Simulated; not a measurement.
# PBE0/cc-pVDZ run of C4H7NO (SMILES CC1=NCCO1)

Aim: the energy change on altering one bond length of C4H7NO at PBE0/cc-pVDZ, from 2 runs. 

The results are computed with an electronic-structure code.

65 further runs of the same task are left out: 65 set aside as unsound or not needed. Runs told in other sessions of the task aren't counted.

## (1) The molecule

C4H7NO has 13 atoms, charge 0, and is taken as a singlet. SMILES: `CC1=NCCO1`. The coordinates come from a PBE0-D4/def2-TZVP relaxation.

Bond lengths: C1–C2 1.480 Å, C2–N3 1.265 Å, N3–C4 1.458 Å, C4–C5 1.539 Å, C2–O6 1.357 Å, C5–O6 1.435 Å, C1–H7 1.087 Å, C1–H8 1.092 Å, C1–H9 1.092 Å, C4–H10 1.093 Å, C4–H11 1.093 Å, C5–H12 1.092 Å, C5–H13 1.092 Å. Some angles: C1–C2–N3 126.6°, C1–C2–O6 114.9°, N3–C2–O6 118.5°, C2–N3–C4 106.8°, N3–C4–C5 104.8°, C4–C5–O6 103.8°, C2–O6–C5 106.1°, C2–C1–H7 109.6°, C2–C1–H8 110.1°, C2–C1–H9 110.1°.

## (2) A single-point energy at PBE0/cc-pVDZ

Input file molecule.yaml:

```yaml
crystal:
  periodic: [false, false, false]
  atoms:
    - {symbol: C, position_ang: [-1.359820, -0.816450, 1.439010]}
    - {symbol: C, position_ang: [-0.377510, -0.344290, 0.437550]}
    - {symbol: "N", position_ang: [0.524080, -1.035830, -0.117470]}
    - {symbol: C, position_ang: [1.239190, -0.145560, -1.023300]}
    - {symbol: C, position_ang: [0.543370, 1.217660, -0.863660]}
    - {symbol: O, position_ang: [-0.484280, 0.966720, 0.105630]}
    - {symbol: H, position_ang: [-1.197090, -1.872220, 1.640680]}
    - {symbol: H, position_ang: [-2.375960, -0.662720, 1.069020]}
    - {symbol: H, position_ang: [-1.258220, -0.243200, 2.363190]}
    - {symbol: H, position_ang: [2.297590, -0.110470, -0.751630]}
    - {symbol: H, position_ang: [1.180300, -0.529250, -2.045330]}
    - {symbol: H, position_ang: [0.070050, 1.576310, -1.779680]}
    - {symbol: H, position_ang: [1.198290, 1.999320, -0.474030]}
basis:
  gaussian: {orbitals: cc-pVDZ}
hamiltonian: {xc: pbe0}
output: {orbitals: {seedname: orbitals}}
accuracy: high
```

Command:

```sh
$ dft run molecule.yaml --threads 1 --pin off --max-ram 3480MiB --events-out events.jsonl --progress --plain --runs-dir runs
```

What it wrote:

```text
Warning: RAYON_NUM_THREADS=1 ignored (pool sized by the plan → 1); use --threads N
Functional definition: PBE0
  name "PBE0"
  parameter a = 0.25
  parameter kappa = 0.804
  parameter beta = 0.06672455060314922
  exchange = (1 - a)*pbe_x(kappa = kappa, mu = beta*pi^2/3) + a*exact_x
  correlation = pbe_c(beta = beta)
2940 factors; integrals over basis functions are off by at most 3.4e-9 eV
mean field evaluation 1: about -7784.0787 eV, gradient 5.1e1 eV
mean field evaluation 2: about -7782.3833 eV, gradient 5.8e1 eV
mean field evaluation 4: about -7790.0531 eV, gradient 3.1e0 eV
mean field evaluation 8: about -7790.4445 eV, gradient 3.2e-1 eV
mean field evaluation 16: about -7790.4448 eV, gradient 7.6e-5 eV
mean field -7790.44476465 eV, -286.2935645479 hartree, gradient 4.7e-8 eV, S^2 0.000000; 0 other end points of the search recorded, 0 dependent functions left out
reference -7790.44476726 eV, -286.2935646437 hartree; 23, 23 occupied and 96, 96 virtual orbitals, 2940 factors
Total energy: -7790.44476726 eV, -286.2935646437 hartree
```

It took 14 s on 1 thread of Arm Neoverse V2, shared host; peak memory 0.51 GiB.

## (3) The distorted shape

Input file molecule.yaml:

```yaml
crystal:
  periodic: [false, false, false]
  atoms:
    - {symbol: C, position_ang: [-1.330375, -0.624605, 1.950025]}
    - {symbol: C, position_ang: [-0.348065, -0.152445, 0.948565]}
    - {symbol: "N", position_ang: [0.553525, -0.843985, 0.393545]}
    - {symbol: C, position_ang: [1.268635, 0.046285, -0.512285]}
    - {symbol: C, position_ang: [0.572815, 1.409505, -0.352645]}
    - {symbol: O, position_ang: [-0.454835, 1.158565, 0.616645]}
    - {symbol: H, position_ang: [-1.167645, -1.680375, 2.151695]}
    - {symbol: H, position_ang: [-2.346515, -0.470875, 1.580035]}
    - {symbol: H, position_ang: [-1.228775, -0.051355, 2.874205]}
    - {symbol: H, position_ang: [2.327035, 0.081375, -0.240615]}
    - {symbol: H, position_ang: [1.180300, -0.529250, -2.045330]}
    - {symbol: H, position_ang: [0.099495, 1.768155, -1.268665]}
    - {symbol: H, position_ang: [1.227735, 2.191165, 0.036985]}
basis:
  gaussian:
    orbitals: cc-pVDZ
hamiltonian:
  xc: {name: PBE0}
accuracy: high
output:
  orbitals: {seedname: orbitals}
```

Command:

```sh
$ dft run molecule.yaml --threads 1 --pin off --max-ram 3480MiB --events-out events.jsonl --progress --plain --runs-dir runs
```

What it wrote:

```text
Warning: RAYON_NUM_THREADS=1 ignored (pool sized by the plan → 1); use --threads N
Functional definition: PBE0
  name "PBE0"
  parameter a = 0.25
  parameter kappa = 0.804
  parameter beta = 0.06672455060314922
  exchange = (1 - a)*pbe_x(kappa = kappa, mu = beta*pi^2/3) + a*exact_x
  correlation = pbe_c(beta = beta)
2939 factors; integrals over basis functions are off by at most 3.4e-9 eV
mean field evaluation 1: about -7781.9420 eV, gradient 5.1e1 eV
mean field evaluation 2: about -7779.1869 eV, gradient 6.1e1 eV
mean field evaluation 4: about -7788.1524 eV, gradient 3.7e0 eV
mean field evaluation 8: about -7788.5387 eV, gradient 4.0e-1 eV
mean field evaluation 16: about -7788.5392 eV, gradient 2.0e-4 eV
mean field -7788.53923586 eV, -286.2235376562 hartree, gradient 4.6e-8 eV, S^2 0.000000; 0 other end points of the search recorded, 0 dependent functions left out
reference -7788.53923850 eV, -286.2235377535 hartree; 23, 23 occupied and 96, 96 virtual orbitals, 2939 factors
Total energy: -7788.53923850 eV, -286.2235377535 hartree
```

It took 14 s on 1 thread of Arm Neoverse V2, shared host; peak memory 0.51 GiB.

## (4) Outcome

Level: PBE0/cc-pVDZ.

| quantity | value |
| --- | --- |
| first shape: total energy | -286.29356 Eh |
| first shape: HOMO energy | -6.81 eV |
| first shape: LUMO energy | 1.07 eV |
| first shape: HOMO–LUMO gap | 7.88 eV |
| distorted shape: total energy | -286.22354 Eh |
| distorted shape: HOMO energy | -6.77 eV |
| distorted shape: LUMO energy | -0.31 eV |
| distorted shape: HOMO–LUMO gap | 6.46 eV |
| energy change with the C4–H11 bond stretched from 1.093 to 1.640 Å | 1.906 eV |

What this shows: With the C4–H11 bond stretched from 1.093 to 1.640 Å the energy rises by 1.91 eV (184 kJ/mol). The first shape isn't relaxed at this level, so the change isn't measured from a minimum.
